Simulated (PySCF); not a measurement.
A molecule has these computed properties:

mean static polarisability (PBE/def2-TZVPD, PySCF; gas phase, geometry ωB97X-D3(BJ)/def2-TZVP): 41.3 bohr³
orbital gap (M06-2X/def2-TZVPD, PySCF; gas phase, geometry r2SCAN-D4/def2-TZVP): 9.27 eV
mean static polarisability (M06-2X/def2-TZVPD, PySCF; gas phase, geometry r2SCAN-D4/def2-TZVP): 39.5 bohr³
orbital gap (PBE/def2-TZVPD, PySCF; gas phase, geometry ωB97X-D3(BJ)/def2-TZVP): 5.61 eV
highest occupied level (PBE/def2-TZVPD, PySCF; gas phase, geometry r2SCAN-D4/def2-TZVP): -6.25 eV
dipole moment (M06-2X/def2-TZVPD, PySCF; gas phase, geometry r2SCAN-D4/def2-TZVP): 0.40 D
dipole moment (PBE/def2-TZVPD, PySCF; gas phase, geometry r2SCAN-D4/def2-TZVP): 0.44 D
highest occupied level (M06-2X/def2-TZVPD, PySCF; gas phase, geometry r2SCAN-D4/def2-TZVP): -8.59 eV
highest occupied level (PBE/def2-TZVPD, PySCF; gas phase, geometry ωB97X-D3(BJ)/def2-TZVP): -6.27 eV

To which candidate do these values belong?
(A) CHS2+ (SMILES S=C=[SH+])
(B) CH6Hf (SMILES [CH3][HfH3])
(C) C2H3AuN (SMILES C[N+]#[C-]->[Au], multiplicity 2)
(D) C3H6 (SMILES C=CC)

D, C3H6 (SMILES C=CC). The others differ: C2H3AuN (SMILES C[N+]#[C-]->[Au], multiplicity 2) has, at a geometry that is not an energy minimum, dipole moment 5.41 D (PBE/def2-TZVPD, PySCF; gas phase, geometry B3LYP-D3(BJ)/def2-SVP) and mean static polarisability 84.4 bohr³ (PBE/def2-TZVPD, PySCF; gas phase, geometry B3LYP-D3(BJ)/def2-SVP); CH6Hf (SMILES [CH3][HfH3]) has dipole moment 1.05 D (PBE/def2-TZVPD, PySCF) and mean static polarisability 66.1 bohr³ (PBE/def2-TZVPD, PySCF; gas phase, geometry r2SCAN-D4/def2-TZVP); CHS2+ (SMILES S=C=[SH+]) has highest occupied level -15.45 eV (M06-2X/def2-TZVPD, PySCF; gas phase, geometry B3LYP-D3(BJ)/def2-TZVP) and orbital gap 3.18 eV (PBE/def2-TZVPD, PySCF; gas phase, geometry B3LYP-D3(BJ)/def2-TZVP).
